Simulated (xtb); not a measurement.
# GFN2-xTB run of C3N− (SMILES [C-]#CC#N)

What is the vertical ionisation energy of C3N− at GFN2-xTB? 

Program for the calculation: xtb 6.7.1.

2 further runs of the same task are left out: 2 set aside as unsound or not needed.

### Step 1. Starting point

C3N−: 4 atoms, total charge -1, spin state singlet. SMILES: `[C-]#CC#N`. The coordinates come from a GFN2-xTB relaxation.

Bond lengths: C1–C2 1.250 Å, C2–C3 1.347 Å, C3–N4 1.171 Å. Angles: C1–C2–C3 179.8°, C2–C3–N4 179.9°.

### Step 2. Energy and forces at GFN2-xTB

.CHRG reads:

```
-1
```

.UHF reads:

```
0
```

struc.xyz reads:

```xyz
4

C      0.905590    -0.791660     1.475690
C      0.310100    -0.274070     0.506370
C     -0.330560     0.287750    -0.537400
N     -0.885130     0.777980    -1.444660
```

The run is started by

```console
$ xtb struc.xyz --json --gfn 2 --grad -P 1 > struc.out 2> xtb.err
```

The program printed:

```text
* xtb version 6.7.1
[...]
          :  # basis functions                  16          :
[...]
          :  # electrons                        18          :
[...]
          :  Hamiltonian                  GFN2-xTB          :
[...]
          :  net charge                         -1          :
          :  unpaired electrons                  0          :
[...]
   *** convergence criteria satisfied after 13 iterations ***
[...]
         ::                     SUMMARY                     ::
         :::::::::::::::::::::::::::::::::::::::::::::::::::::
         :: total energy              -9.378414427230 Eh    ::
         :: gradient norm              0.000519218319 Eh/a0 ::
         :: HOMO-LUMO gap              3.605554195617 eV    ::
         ::.................................................::
         :: SCC energy                -9.589546039691 Eh    ::
         :: -> isotropic ES            0.140599618354 Eh    ::
         :: -> anisotropic ES          0.011830551536 Eh    ::
         :: -> anisotropic XC          0.018089951008 Eh    ::
         :: -> dispersion             -0.002141029859 Eh    ::
         :: repulsion energy           0.211131612462 Eh    ::
         :: add. restraining           0.000000000000 Eh    ::
         :: total charge              -1.000000000000 e     ::
         :::::::::::::::::::::::::::::::::::::::::::::::::::::
[...]
         9        2.0000           -0.1255105              -3.4153 (HOMO)
        10                          0.0069912               0.1902 (LUMO)
[...]
     #   Z          covCN         q      C6AA      α(0)
     1   6 C        0.982    -0.404    51.180    12.016
     2   6 C        1.962    -0.161    35.655     9.643
     3   6 C        1.892     0.063    29.518     8.775
     4   7 N        0.911    -0.498    33.236     8.338
[...]
     #   Z sym  total        # sym  WBO       # sym  WBO       # sym  WBO
 ---------------------------------------------------------------------------
     1   6 C    2.915 --     2 C    2.541     4 N    0.281
     2   6 C    3.940 --     1 C    2.541     3 C    1.307
     3   6 C    3.928 --     4 N    2.528     2 C    1.307
     4   7 N    2.902 --     3 C    2.528     1 C    0.281
 ---------------------------------------------------------------------------
[...]
molecular dipole:
                 x           y           z       tot (Debye)
 q only:        0.008      -0.010       0.015
   full:       -0.094       0.077      -0.149       0.488
molecular quadrupole (traceless):
[...]
          | TOTAL ENERGY               -9.378414427230 Eh   |
          | GRADIENT NORM               0.000519218319 Eh/α |
          | HOMO-LUMO GAP               3.605554195617 eV   |
           -------------------------------------------------
[...]
```

Standard error:

```text
normal termination of xtb
```

It took 0.035 s on 1 thread of Intel Xeon Platinum 8488C (Sapphire Rapids), shared host.

### Step 3. Doublet neutral C3N at the same level

struc.xyz: that of step 2 with these lines changed.

```diff
@@ -1,3 +1,3 @@
 4
-
+C3N
 C      0.905590    -0.791660     1.475690
```

The run is started by

```console
$ xtb --gfn 2 --grad --uhf 1 --json -P 1 -- struc.xyz > out.txt
```

The program printed:

```text
* xtb version 6.7.1
[...]
          :  # basis functions                  16          :
[...]
          :  # electrons                        17          :
[...]
          :  Hamiltonian                  GFN2-xTB          :
[...]
          :  net charge                          0          :
          :  unpaired electrons                  1          :
[...]
   *** convergence criteria satisfied after 13 iterations ***
[...]
         ::                     SUMMARY                     ::
         :::::::::::::::::::::::::::::::::::::::::::::::::::::
         :: total energy              -9.094572125437 Eh    ::
         :: gradient norm              0.137012736685 Eh/a0 ::
         :: HOMO-LUMO gap              3.681544986270 eV    ::
         ::.................................................::
         :: SCC energy                -9.305703737899 Eh    ::
         :: -> isotropic ES            0.003776961336 Eh    ::
         :: -> anisotropic ES          0.001799058252 Eh    ::
         :: -> anisotropic XC          0.018656798684 Eh    ::
         :: -> dispersion             -0.001724407685 Eh    ::
         :: repulsion energy           0.211131612462 Eh    ::
         :: add. restraining           0.000000000000 Eh    ::
         :: total charge               0.000000000006 e     ::
         :::::::::::::::::::::::::::::::::::::::::::::::::::::
[...]
         9        1.0000           -0.4404793             -11.9861 (HOMO)
        10                         -0.3051850              -8.3045 (LUMO)
[...]
     #   Z          covCN         q      C6AA      α(0)
     1   6 C        0.982    -0.027    36.749    10.182
     2   6 C        1.962     0.017    30.621     8.936
     3   6 C        1.892     0.156    27.337     8.444
     4   7 N        0.911    -0.146    24.168     7.110
[...]
     #   Z sym  total        # sym  WBO       # sym  WBO       # sym  WBO
 ---------------------------------------------------------------------------
     1   6 C    3.227 --     2 C    2.708     4 N    0.448
     2   6 C    3.958 --     1 C    2.708     3 C    1.201
     3   6 C    3.944 --     4 N    2.671     2 C    1.201
     4   7 N    3.168 --     3 C    2.671     1 C    0.448
 ---------------------------------------------------------------------------
[...]
molecular dipole:
                 x           y           z       tot (Debye)
 q only:        0.111      -0.098       0.181
   full:        0.277      -0.245       0.453       1.486
molecular quadrupole (traceless):
[...]
          | TOTAL ENERGY               -9.094572125437 Eh   |
          | GRADIENT NORM               0.137012736685 Eh/α |
          | HOMO-LUMO GAP               3.681544986270 eV   |
           -------------------------------------------------
[...]
```

Standard error:

```text
normal termination of xtb
```

Run time: 0.034 s. Hardware: 1 thread of Intel Xeon Platinum 8488C (Sapphire Rapids), shared host.

### Step 4. Results

At GFN2-xTB:

```
                                           quantity         value
                         singlet C3N−: total energy   -9.37841 Eh
                          singlet C3N−: HOMO energy      -3.42 eV
                          singlet C3N−: LUMO energy       0.19 eV
                        singlet C3N−: HOMO–LUMO gap       3.61 eV
                    singlet C3N−: dispersion energy  -5.62 kJ/mol
             singlet C3N−: largest force on an atom    0.018 eV/Å
       singlet C3N−: mean polarisability (D4 model)    38.8 bohr³
                  doublet neutral C3N: total energy   -9.09457 Eh
                 doublet neutral C3N: dipole moment        1.49 D
   doublet neutral C3N: HOMO energy (partly filled)     -11.99 eV
                   doublet neutral C3N: LUMO energy      -8.30 eV
             doublet neutral C3N: dispersion energy  -4.53 kJ/mol
      doublet neutral C3N: largest force on an atom    4.250 eV/Å
doublet neutral C3N: mean polarisability (D4 model)    34.7 bohr³
vertical detachment energy (to the doublet neutral)      7.724 eV
```

The vertical ionisation energy comes to 7.72 eV (745 kJ/mol). No empirical shift is applied, and without it xTB methods put this difference several eV too high. Mulliken charges (doublet neutral C3N) run from -0.15 on N4 to +0.16 on C3.
